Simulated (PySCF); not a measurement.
# UPBE0/def2-TZVP run of C2H6B (SMILES [BH]CC)

What is the vertical ionisation energy of C2H6B at UPBE0/def2-TZVP? 

Program for the calculation: PySCF 2.14.0.

### Step 1. Starting point

The species is C2H6B (9 atoms), meant as a doublet with charge 0. SMILES: `[BH]CC`. The shape is that of a PBE0-D4/def2-TZVP optimisation. This is one conformer, not always the lowest.

Bond lengths: B1–C2 1.537 Å, C2–C3 1.524 Å, B1–H4 1.197 Å, C2–H5 1.103 Å, C2–H6 1.103 Å, C3–H7 1.093 Å, C3–H8 1.092 Å, C3–H9 1.092 Å. Some angles: B1–C2–C3 119.1°, B1–C2–H5 105.7°, B1–C2–H6 105.7°, C3–C2–H5 110.9°, C3–C2–H6 110.9°, C2–B1–H4 127.6°, C2–C3–H7 111.8°, C2–C3–H8 110.9°, C2–C3–H9 110.9°, H5–C2–H6 103.0°.

### Step 2. The energy at UPBE0/def2-TZVP

Input file start.xyz:

```xyz
9
C2H6B
B     -1.415300     0.517300    -0.623600
C      0.077500     0.346900    -0.300600
C      0.504700    -0.731500     0.688600
H     -1.915600     1.307200    -1.370300
H      0.580700     0.211000    -1.273200
H      0.428600     1.341200     0.024500
H      1.588300    -0.746200     0.828800
H      0.197300    -1.721000     0.344100
H      0.042200    -0.571000     1.664600
```

Input file run.py:

```python
from pyscf import gto, dft

mol = gto.Mole()
mol.atom = 'start.xyz'
mol.verbose = 3
mol.basis = 'def2-tzvp'
mol.max_memory = 1860
mol.spin = 1
mol.build()

ks = dft.UKS(mol, xc='pbe0')
ks.conv_tol = 1e-10
ks.grids.level = 2
ks.kernel()
if not ks.converged:
    ks = ks.newton().run(ks.mo_coeff, ks.mo_occ)

etot = ks.e_tot
print('E = %.10f Eh' % etot)
```

Started as:

```
$ OMP_NUM_THREADS=1 python run.py
```

Log:

```text
converged SCF energy = -104.473566448475  <S^2> = 0.75204563  2S+1 = 2.0020446
E = -104.4735664485 Eh
```

Run time: 19 s. Hardware: 1 thread of Arm Neoverse V1, shared host; peak memory 0.71 GiB.

### Step 3. The singlet cation, same level

Input file job.py:

```python
from pyscf import gto, dft

mol = gto.M(
    atom=[
    ('B', (-1.415300, 0.517300, -0.623600)),
    ('C', (0.077500, 0.346900, -0.300600)),
    ('C', (0.504700, -0.731500, 0.688600)),
    ('H', (-1.915600, 1.307200, -1.370300)),
    ('H', (0.580700, 0.211000, -1.273200)),
    ('H', (0.428600, 1.341200, 0.024500)),
    ('H', (1.588300, -0.746200, 0.828800)),
    ('H', (0.197300, -1.721000, 0.344100)),
    ('H', (0.042200, -0.571000, 1.664600)),
],
    max_memory=1860,
    charge=1,
    verbose=3,
    basis='def2-tzvp',
)

myscf = dft.RKS(mol)
myscf.xc = 'pbe0'
myscf.grids.level = 2
myscf.conv_tol = 1e-10
myscf.kernel()
if not myscf.converged:
    myscf = myscf.newton().run(myscf.mo_coeff, myscf.mo_occ)

e_final = myscf.e_tot
print('E(%s) = %.9f' % ('PBE0', e_final))
```

Started as:

```
$ OMP_NUM_THREADS=1 python job.py
```

Log:

```text
converged SCF energy = -104.182061852821
E(PBE0) = -104.182061853
```

Run time: 10 s. Hardware: 1 thread of Arm Neoverse V1, shared host; peak memory 0.71 GiB.

### Step 4. What came out

Level: UPBE0/def2-TZVP.

| quantity | value |
| --- | --- |
| doublet C2H6B: total energy | -104.47357 Eh |
| doublet C2H6B: dipole moment | 1.21 D |
| doublet C2H6B: HOMO energy (highest over α and β) | -5.44 eV |
| doublet C2H6B: LUMO energy (lowest over α and β) | -1.52 eV |
| doublet C2H6B: ⟨S²⟩ | 0.752 |
| singlet cation: total energy | -104.18206 Eh |
| singlet cation: HOMO energy | -15.44 eV |
| singlet cation: LUMO energy | -10.13 eV |
| singlet cation: HOMO–LUMO gap | 5.31 eV |
| vertical ionisation energy (to the singlet cation) | 7.932 eV |

In words: Removing an electron at fixed nuclei costs 7.93 eV (183 kcal/mol). Only the singlet of the ionised species was computed; a triplet could lie lower. Mulliken charges (doublet C2H6B) run from -0.33 on C3 to +0.13 on H5; they depend strongly on the basis. Mulliken charges (singlet cation) run from -0.38 on C3 to +0.39 on B1.
